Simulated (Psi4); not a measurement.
CH2F2, triplet, at the geometry of the source list (a higher spin typed on purpose: for a closed-shell molecule this is an excited state). Base run: CCSD(T)/def2-SV(P) in Psi4 1.11.

Input for Psi4:
```
memory 2 GB

molecule {
0 3
  F    -1.06630000   -0.74440000   -0.06750000
  C    -0.00230000    0.07460000    0.00820000
  F     1.10940000   -0.67610000   -0.08880000
  H    -0.00830000    0.57280000    0.98710000
  H    -0.03250000    0.77310000   -0.83900000
}

set basis def2-sv(p)
set reference uhf

energy('ccsd(t)')
print_variables()
```

Q: The base was run again with changes. Order these runs by total energy, lowest first: method = scs-mp2 | method = mp3 | puream = off | method = lccd | freeze_core = on.

A: puream = off (ΔE vs base (kcal/mol) -14.78), freeze_core = on (ΔE vs base (kcal/mol) 3.82), method = lccd (ΔE vs base (kcal/mol) 6.70), method = mp3 (ΔE vs base (kcal/mol) 16.39), method = scs-mp2 (ΔE vs base (kcal/mol) 30.28)

Open shells are given as the SCF converged; they aren't shown to be the lowest states, and a large step between rows can be another state.
